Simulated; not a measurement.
Results of r²SCAN-D4 (PAW) for chalcopyrite AgGaSe2.

Run with plane-wave cutoff 560 eV, 8×8×8 k mesh, Fermi–Dirac smearing 0.01 eV, no spin polarisation, scalar-relativistic PAW data made under PBE.

Computed points:

| V (Å³/atom) | E − E_lowest (meV/atom) |
|---|---|
| 23.553 | 7.92 |
| 24.044 | 1.91 |
| 24.535 | 0.00 |
| 25.025 | 1.76 |
| 25.516 | 6.79 |

Question: What bulk modulus B0 and pressure derivative B′ does a third-order Birch–Murnaghan fit give?

Answer: V0 = 24.535 Å³/atom, B0 = 59.8 GPa, B′ = 4.7 (fit to the energies at full precision).

Shape and atoms are relaxed at each volume.

Note: the bulk modulus comes from volumes at which shape and atoms were relaxed.

Computed values are for the static lattice.

It cost around 50 core-minutes (rough) of CPU time.

The program is an electronic-structure code.
